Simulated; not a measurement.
Input file for the program: U-B3LYP/cc-pV(T+d)Z on ClHO (SMILES OCl), a point of a bond scan (R = 2.042 Å). Files ending in .json are basis or fitting sets from the Basis Set Exchange.

Input:
```yaml
crystal:
  periodic: [false, false, false]
  atoms:
    - {symbol: O, position_ang: [-1.01727942, 0.43040476, 0.00000000]}
    - {symbol: Cl, position_ang: [0.88828600, -0.30305445, 0.00000000]}
    - {symbol: H, position_ang: [-1.56352451, -0.36944682, 0.00000000]}
basis:
  gaussian:
    orbitals: cc-pV_T+d_Z.json
hamiltonian:
  xc: {name: B3LYP}
magnetization: {spin_polarized: true, initial_magnetization: 0}
```

The head of its log:

```
WARN dft: RAYON_NUM_THREADS=1 ignored (pool sized by the plan → 1); use --threads N
Functional definition: B3LYP
integrals: 0.02 GiB planned
552 factors; their error is unknown
mean field: 0.23 GiB planned
mean field evaluation 1: about -14580.8396 eV, gradient 3.5e1 eV
mean field evaluation 2: about -14560.4852 eV, gradient 7.4e1 eV
```

### Question
Give the final energy of this run.

### Answer
-535.9973 hartree.
